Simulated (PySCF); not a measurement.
## Calculated properties of `CN(C)C#N`

C3H6N2.
SMILES with atom numbers: `[CH3:1][N:2]([CH3:3])[C:4]#[N:5]` (hydrogens: H6, H7, H8 on C1; H9, H10, H11 on C3)

Structural features include: cyano group on a heteroatom.

PBE0-D3(BJ)/def2-TZVP geometry optimisation, gas phase (PySCF):

```yaml
Point_group: Cs
Rotational_constants_A_B_C: 9.006, 4.274, 3.041 GHz
```

From B97-2/pcSseg-2 ground state and GIAO shieldings, non-relativistic (PySCF):

```yaml
Dipole_moment: 4.96 D
HOMO_energy: -6.88 eV
LUMO_energy: 0.23 eV
HOMO–LUMO_gap: 7.11 eV
13C_chemical_shifts_computed_TMS_as_zero_by_class: 123.1 (C4), 42.9 (C1/C3) ppm
1H_chemical_shifts_computed_TMS_as_zero_by_class: 2.66 (H6/H7/H8/H9/H10/H11) ppm
Isotropic_shieldings_of_nuclei_other_than_C_and_H_by_class: 25 (N5), 229 (N2) ppm
```

Monoisotopic mass from the formula: 70.0531 u.

With B = h/(8π²I), that is 505.379 GHz u Å² over I, the principal moments of inertia are 56.1, 118.3 and 166.2 u Å² (most abundant isotopes); the inertial defect Ic − Ia − Ib is -8.2 u Å² (zero for a rigid planar frame, negative otherwise). In atomic units the dipole is 1.95 e·bohr (1 au = 2.5417 D). A dipole of 4.96 D is allowed in Cs, and pure rotational transitions are dipole-allowed. The rotational constants make it an asymmetric top with κ = (2B − A − C)/(A − C) = -0.59, nearer the prolate limit (−1).

Isolated species at its PBE0-D3(BJ)/def2-TZVP geometry, gas phase. NMR classes are plain means over equivalent atoms (diastereotopic ones count apart unless rotation or inversion swaps them), as if these changed places fast; in this geometry the members of some classes differ.

For the geometry optimisation (PBE0-D3(BJ)/def2-TZVP), on an AMD EPYC 9R45 with one thread, on a shared host, this took 93 s and 0.73 GiB of memory at its peak.
